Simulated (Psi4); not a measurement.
# Two attempts at H3MgNO (SMILES [NH2][Mg][OH])

Aim: the energy of H3MgNO at SCS-DLPNO-MP2/pcseg-0 (density fitting, density fitting for correlation, pno convergence loose).

Program for the calculation: Psi4 1.11.

## Step 1: The molecule

The species is H3MgNO (6 atoms), typed as a singlet with charge 0. SMILES: `[NH2][Mg][OH]`. The shape is that of a PBE0-D4/def2-TZVP optimisation.

Bond lengths: N1–Mg2 1.882 Å, Mg2–O3 1.770 Å, N1–H4 1.009 Å, N1–H5 1.009 Å, O3–H6 0.948 Å. Angles: N1–Mg2–O3 177.6°, Mg2–N1–H4 126.4°, Mg2–N1–H5 126.4°, Mg2–O3–H6 156.3°, H4–N1–H5 107.2°.

## Step 2: Try one

Input file job.py:

```python
import psi4

psi4.set_memory('100 MB')
psi4.set_num_threads(1)
psi4.set_output_file('run.log', False)

molecule = psi4.geometry("""
N     -2.02559743     0.63079058    -1.81016865
Mg     0.56691784    -0.26796316     0.45145557
O      2.99786152    -1.24325082     2.53223301
H     -1.80242078     1.22643225    -3.60692025
H     -3.89850500     0.58165770    -1.46038035
H      4.24130131    -1.04879800     3.80609739
units au
symmetry c1
""")

psi4.set_options(dict(basis='pcseg-0', freeze_core=True, pno_convergence='loose', scf_type='df'))

energy_value = psi4.energy('scs-dlpno-mp2', molecule=molecule)
print(f'scs-dlpno-mp2 energy: {energy_value:.10f} Eh')
for k, v in sorted(psi4.core.scalar_variables().items()):
    print(f'{k:45s} {v:18.10f}')
```

Started as:

```
python job.py
```

stdout:

```text
psi4.driver.p4util.exceptions.ValidationError: set_memory(): Requested 95.4 MiB (1e+02 MB); minimum 250 MiB (263 MB). Please, sir, I want some more.
```

Run time: 0.77 s. Hardware: 1 thread of Intel Xeon 6975P-C (Granite Rapids), shared host; peak memory 0.13 GiB.

## Step 3: Reading the log

The input was rejected.

The log says `psi4.driver.p4util.exceptions.ValidationError: set_memory(): Requested 95.4 MiB`. The fault: too little memory is allowed. 

## Step 4: Second attempt

Input file run.py:

```python
import psi4

psi4.set_memory(1600000000)
psi4.set_num_threads(1)
psi4.core.set_output_file('psi4.out', False)

molecule = psi4.geometry("""
0 1
N     -2.02559743     0.63079058    -1.81016865
Mg     0.56691784    -0.26796316     0.45145557
O      2.99786152    -1.24325082     2.53223301
H     -1.80242078     1.22643225    -3.60692025
H     -3.89850500     0.58165770    -1.46038035
H      4.24130131    -1.04879800     3.80609739
units bohr
symmetry c1
""")

psi4.set_options(dict(basis='pcseg-0', freeze_core=True, pno_convergence='loose', scf_type='df'))

e = psi4.energy('scs-dlpno-mp2', molecule=molecule)
print(f'total energy {e:.8f} hartree = {e * 27.211386:.5f} eV')
for k, v in sorted(psi4.core.scalar_variables().items()):
    print(f'{k:45s} {v:18.10f}')
```

Started as:

```
python run.py
```

psi4.out:

```text
=> Loading Basis Set <=

    Name: PCSEG-0
    Role: ORBITAL
    Keyword: BASIS

         ---------------------------------------------------------
                                   SCF
                              RHF Reference
                        1 Threads,   1525 MiB Core
         ---------------------------------------------------------

  ==> Geometry <==

    Molecular point group: c1
    Full point group: C1

    Geometry (in Bohr), charge = 0, multiplicity = 1:

       Center              X                  Y                   Z               Mass
    ------------   -----------------  -----------------  -----------------  -----------------
         N           -2.581892716977     0.923994970499    -2.243663626570    14.003074004430
         MG           0.010622553023     0.025241230499     0.017960593430    23.985041697000
         O            2.441566233023    -0.950046429501     2.098738033430    15.994914619570
         H           -2.358716066977     1.519636640499    -4.040415226570     1.007825032230
         H           -4.454800286977     0.874862090499    -1.893875326570     1.007825032230
         H            3.685006023023    -0.755593609501     3.372602413430     1.007825032230

  Running in c1 symmetry.

[... 84 lines left out ...]
   @DF-RHF iter SAD:  -328.63425903117837   -3.28634e+02   0.00000e+00
[... 2 lines left out ...]
   @DF-RHF iter   3:  -330.06152035689956   -5.65202e-02   9.01137e-04 ADIIS/DIIS
[... 2 lines left out ...]
   @DF-RHF iter   6:  -330.06219556942267   -3.19481e-06   9.96572e-06 DIIS
[... 2 lines left out ...]
   @DF-RHF iter   9:  -330.06219580293606   -3.47995e-10   1.05074e-07 DIIS
[... 2 lines left out ...]
  Energy and wave function converged.
[... 34 lines left out ...]
    Nuclear Repulsion Energy =             82.8022928989886537
[... 2 lines left out ...]
    Total Energy =                       -330.0621958029722691
[... 16 lines left out ...]
 Dipole Z            :          1.3547233           -1.2619021            0.0928211
[... 40 lines left out ...]
    @Boys    0   9.7287186147401471E+01              -
[... 2 lines left out ...]
    @Boys    3   1.0541448342521596E+02   7.438582E-04
[... 26 lines left out ...]
    Screened LMO pair energy =  0.000000000000
[... 1 line left out ...]
  ==> Merging LMO Domains into LMO Pair Domains <==

    Auxiliary BFs per Local MO pair:
      Average =  147 AUX BFs (4 atoms)
      Min     =  106 AUX BFs (3 atoms)
      Max     =  182 AUX BFs (6 atoms)

    Local MOs per Local MO pair:
      Average =    8 LMOs
      Min     =    8 LMOs
      Max     =    8 LMOs

    Projected AOs per Local MO pair:
      Average =   28 PAOs (4 atoms)
      Min     =   21 PAOs (3 atoms)
      Max     =   34 PAOs (6 atoms)

    Coefficient sparsity in AO -> LMO transform:   0.00 %
    Coefficient sparsity in AO -> PAO transform:   0.00 %
    Coefficient sparsity in combined transforms:   0.00 %

    Storing transformed LMO/PAO integrals in sparse format.
    Required memory: 0.000 GiB (0.00 % reduction from dense format)

  ==> Transforming 3-Index Integrals to LMO/PAO basis <==

  ==> Forming Pair Natural Orbitals <==

    Natural Orbitals per Local MO pair:
      Avg:   9 NOs
      Min:   6 NOs
      Max:  13 NOs

    PNO truncation energy = -0.000022599187

  ==> Local MP2 <==

    E_CONVERGENCE = 1.00e-06
    R_CONVERGENCE = 1.00e-06

                     Corr. Energy    Delta E     Max R
  @LMP2 iter   0:  -0.236581311978 -2.366e-01  1.907e-03
  @LMP2 iter   1:  -0.239351733828 -2.770e-03  6.226e-04
  @LMP2 iter   2:  -0.239513307472 -1.616e-04  1.292e-04
  @LMP2 iter   3:  -0.239524067298 -1.076e-05  2.844e-05
  @LMP2 iter   4:  -0.239524496476 -4.292e-07  4.896e-06
  @LMP2 iter   5:  -0.239524507526 -1.105e-08  1.040e-06
  @LMP2 iter   6:  -0.239524508037 -5.109e-10  2.110e-07

  Total DLPNO-MP2 Correlation Energy:  -0.239547107223
    MP2 Correlation Energy:            -0.239524508037
    LMO Truncation Correction:          0.000000000000
    PNO Truncation Correction:         -0.000022599187

	total time  =          0 seconds =       0.00 minutes
```

Standard output:

```text
total energy -330.30011464 hartree = -8987.92392 eV
CURRENT CORRELATION ENERGY                         -0.2379188375
CURRENT ENERGY                                   -330.3001146405
CURRENT REFERENCE ENERGY                         -330.0621958030
CUSTOM SCS-MP2 CORRELATION ENERGY                  -0.2379188375
CUSTOM SCS-MP2 TOTAL ENERGY                      -330.3001146405
DD SOLVATION ENERGY                                 0.0000000000
HF KINETIC ENERGY                                 329.7891682406
HF POTENTIAL ENERGY                              -659.8513640436
HF TOTAL ENERGY                                  -330.0621958030
HF VIRIAL RATIO                                     2.0008278852
MP2 CORRELATION ENERGY                             -0.2395471072
MP2 DOUBLES ENERGY                                 -0.2395471072
MP2 OPPOSITE-SPIN CORRELATION ENERGY               -0.1823867347
MP2 SAME-SPIN CORRELATION ENERGY                   -0.0571642677
MP2 SINGLES ENERGY                                  0.0000000000
MP2 TOTAL ENERGY                                 -330.3017429102
NUCLEAR REPULSION ENERGY                           82.8022928990
ONE-ELECTRON ENERGY                              -625.0268488978
PCM POLARIZATION ENERGY                             0.0000000000
PE ENERGY                                           0.0000000000
SCF ITERATION ENERGY                             -330.0621958030
SCF ITERATIONS                                     11.0000000000
SCF TOTAL ENERGY                                 -330.0621958030
SCS-MP2 CORRELATION ENERGY                         -0.2379188375
SCS-MP2 TOTAL ENERGY                             -330.3001146405
TWO-ELECTRON ENERGY                               212.1623601959
```

Run time: 1.5 s. Hardware: 1 thread of Intel Xeon 6975P-C (Granite Rapids), shared host; peak memory 0.19 GiB.

## Step 5: Outcome

Level: SCS-DLPNO-MP2/pcseg-0 (density fitting, density fitting for correlation, pno convergence loose).

| quantity | value |
| --- | --- |
| total energy | -330.30011 Eh |
| HOMO energy (Hartree–Fock orbitals) | -9.08 eV |
| LUMO energy (Hartree–Fock orbitals) | 1.64 eV |
| HOMO–LUMO gap (Hartree–Fock orbitals) | 10.72 eV |
| correlation energy (7 core orbitals frozen) | -237.9 mEh |
